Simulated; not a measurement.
# H6N2Si: two geometries relaxed

Aim: relax the geometries before and after the rotation by 120° about the Si2–N3 bond, and see whether they are two minima and how far apart in energy. SMILES of the start: N[SiH2]N.

Program: an electronic-structure code. Level of theory: RKS PBE0-D4/6-31G*. These are calculated values, not measurements.

## Step 1: The starting structure

Bond lengths: N1–Si2 1.651 Å, Si2–N3 1.669 Å, N1–H4 0.991 Å, N1–H5 1.075 Å, Si2–H6 1.486 Å, Si2–H7 1.492 Å, N3–H8 1.003 Å, N3–H9 1.005 Å. Angles: N1–Si2–N3 94.5°, N1–Si2–H6 111.5°, N1–Si2–H7 107.9°, N3–Si2–H6 111.2°, N3–Si2–H7 111.9°, H6–Si2–H7 117.4°, Si2–N1–H4 109.4°, Si2–N1–H5 108.2°, H4–N1–H5 104.0°, Si2–N3–H8 107.8°, Si2–N3–H9 109.1°, H8–N3–H9 110.7°.

Coordinates:

```xyz
9

N    -0.7628   -0.0937   -0.8587
Si    0.4575    0.5272    0.0647
N     0.2596   -0.5751    1.3026
H    -0.4072   -0.8259   -1.4241
H    -1.0634    0.6580   -1.5662
H     0.1489    1.9070    0.5206
H     1.7398    0.3172   -0.6690
H     0.3747   -1.4939    0.9171
H    -0.6585   -0.4672    1.6958
```

## Step 2: Relaxing end A

Input file input.yaml:

```yaml
crystal:
  periodic: [false, false, false]
  atoms:
    - { symbol: "N", position_ang: [-0.7628, -0.0937, -0.8587] }
    - { symbol: Si, position_ang: [0.4575, 0.5272, 0.0647] }
    - { symbol: "N", position_ang: [0.2596, -0.5751, 1.3026] }
    - { symbol: H, position_ang: [-0.4072, -0.8259, -1.4241] }
    - { symbol: H, position_ang: [-1.0634, 0.658, -1.5662] }
    - { symbol: H, position_ang: [0.1489, 1.907, 0.5206] }
    - { symbol: H, position_ang: [1.7398, 0.3172, -0.669] }
    - { symbol: H, position_ang: [0.3747, -1.4939, 0.9171] }
    - { symbol: H, position_ang: [-0.6585, -0.4672, 1.6958] }
basis:
  gaussian: { orbitals: "6-31G*" }
hamiltonian:
  xc: pbe0
  dispersion: d4
relax:
  f_tol: 0.015
  max_steps: 40
```

On the command line:

```sh
dft run input.yaml --threads 1 --pin off --max-ram 2048MiB --backend cpu --events-out ev --progress --plain --runs-dir out
```

The program printed, cut to the lines that bear on the results:

```text
Warning: RAYON_NUM_THREADS=1 ignored (pool sized by the plan → 1); use --threads N
[...]
Functional definition: PBE0
[...]
698 factors; integrals over basis functions are off by at most 5.3e-4 eV
[...]
mean field -10947.93520260 eV, -402.3291979184 hartree, gradient 3.7e-5 eV, S^2 0.000000; 0 other end points of the search recorded, 0 dependent functions left out
[...]
reference -10947.93522438 eV, -402.3291987188 hartree; 17, 17 occupied and 44, 44 virtual orbitals, 698 factors
relax step   1: F+E_penalty+E_count = -10948.05390683 eV  Δ(F+E_penalty+E_count) = +0.000e0 eV  max|allowed force component| = 4.044e0 eV/Å  Δτ_max = 0.0000 Å  (23 SCF iters, accepted)
[...]
relax step   4: F+E_penalty+E_count = -10949.14224807 eV  Δ(F+E_penalty+E_count) = -5.986e-2 eV  max|allowed force component| = 3.119e-1 eV/Å  Δτ_max = 0.2000 Å  (26 SCF iters, accepted)
[...]
relax step   7: F+E_penalty+E_count = -10949.17300670 eV  Δ(F+E_penalty+E_count) = -6.721e-3 eV  max|allowed force component| = 8.175e-2 eV/Å  Δτ_max = 0.1000 Å  (27 SCF iters, accepted)
[...]
relax step  10: F+E_penalty+E_count = -10949.17571785 eV  Δ(F+E_penalty+E_count) = -7.986e-4 eV  max|allowed force component| = 1.794e-1 eV/Å  Δτ_max = 0.0108 Å  (27 SCF iters, accepted)
[...]
relax step  11: F+E_penalty+E_count = -10949.17568836 eV  Δ(F+E_penalty+E_count) = +2.948e-5 eV  max|allowed force component| = 2.226e-1 eV/Å  Δτ_max = 0.0161 Å  (27 SCF iters, rejected (line search))
[...]
relax step  12: F+E_penalty+E_count = -10949.17711569 eV  Δ(F+E_penalty+E_count) = -1.398e-3 eV  max|allowed force component| = 4.097e-2 eV/Å  Δτ_max = 0.0078 Å  (21 SCF iters, accepted)
[...]
698 factors; integrals over basis functions are off by at most 6.5e-4 eV
```

## Step 3: The output, continued: end point A relaxed

Output, continued, cut to the lines that bear on the results:

```text
mean field -10949.06666832 eV, -402.3707785167 hartree, gradient 1.7e-5 eV, S^2 0.000000; 0 other end points of the search recorded, 0 dependent functions left out
[...]
reference -10949.06669172 eV, -402.3707793769 hartree; 17, 17 occupied and 44, 44 virtual orbitals, 698 factors
relax step  13: F+E_penalty+E_count = -10949.18061243 eV  Δ(F+E_penalty+E_count) = -3.497e-3 eV  max|allowed force component| = 5.528e-2 eV/Å  Δτ_max = 0.1000 Å  (27 SCF iters, accepted)
[...]
relax step  15: F+E_penalty+E_count = -10949.18141435 eV  Δ(F+E_penalty+E_count) = +4.765e-4 eV  max|allowed force component| = 3.475e-1 eV/Å  Δτ_max = 0.0902 Å  (26 SCF iters, rejected (line search))
[...]
relax step  17: F+E_penalty+E_count = -10949.19246864 eV  Δ(F+E_penalty+E_count) = -8.474e-3 eV  max|allowed force component| = 2.036e-1 eV/Å  Δτ_max = 0.1000 Å  (27 SCF iters, accepted)
[...]
Total energy: -10949.19822550 eV, -402.3756131539 hartree
Atom 0 at    -0.813763     0.161459    -1.204434 Å, force     0.008684    -0.007329     0.013246 eV/Å
Atom 1 at     0.432450     0.349649    -0.030302 Å, force    -0.002778    -0.002251     0.000450 eV/Å
Atom 2 at     0.125339    -0.762519     1.248540 Å, force    -0.008880     0.007561    -0.010064 eV/Å
Atom 3 at    -0.963743    -0.730122    -1.655641 Å, force    -0.002299     0.000594    -0.006472 eV/Å
Atom 4 at    -1.067851     0.934275    -1.802438 Å, force     0.001376     0.004027    -0.000841 eV/Å
Atom 5 at     0.387718     1.813673     0.279756 Å, force    -0.000692    -0.003117     0.000498 eV/Å
Atom 6 at     1.837518     0.023703    -0.431722 Å, force    -0.002675    -0.000630    -0.000541 eV/Å
Atom 7 at     0.888605    -1.116637     1.806569 Å, force     0.003154     0.002775     0.001271 eV/Å
Atom 8 at    -0.737673    -0.719880     1.772471 Å, force     0.004110    -0.001630     0.002452 eV/Å
Dipole moment:    -0.102078    -0.087829     0.006745 e Å
```

It took 26 s on 1 thread of INTEL XEON PLATINUM 8581C at 2.30GHz (Emerald Rapids), shared host; peak memory 0.14 GiB.

Step by step:

```
step  energy from step 1 (eV)  largest force component (eV/Å)
   1                   0.0000                          4.0444
   2                  -0.8585                          1.7636
   3                  -1.0285                          0.5611
   4                  -1.0883                          0.3119
  5x                  -1.0676                          0.8452
   6                  -1.1124                          0.2241
   7                  -1.1191                          0.0818
   8                  -1.1203                          0.2044
   9                  -1.1210                          0.1817
  10                  -1.1218                          0.1794
 11x                  -1.1218                          0.2226
  12                  -1.1232                          0.0410
  13                  -1.1267                          0.0553
  14                  -1.1280                          0.1478
 15x                  -1.1275                          0.3475
  16                  -1.1301                          0.2343
  17                  -1.1386                          0.2036
 18x                  -1.1365                          0.3206
  19                  -1.1420                          0.0749
  20                  -1.1435                          0.0449
  21                  -1.1443                          0.0132
```

Step 1 is the start. 4 steps were tried and not accepted (marked x).

After: Bond lengths: N1–Si2 1.723 Å, Si2–N3 1.722 Å, N1–H4 1.010 Å, N1–H5 1.010 Å, Si2–H6 1.497 Å, Si2–H7 1.497 Å, N3–H8 1.010 Å, N3–H9 1.011 Å. Angles: N1–Si2–N3 107.9°, N1–Si2–H6 103.1°, N1–Si2–H7 118.2°, N3–Si2–H6 118.2°, N3–Si2–H7 103.1°, H6–Si2–H7 107.2°, Si2–N1–H4 120.5°, Si2–N1–H5 120.1°, H4–N1–H5 111.9°, Si2–N3–H8 120.1°, Si2–N3–H9 120.7°, H8–N3–H9 112.0°.

(Continued in part 2 of 2.)
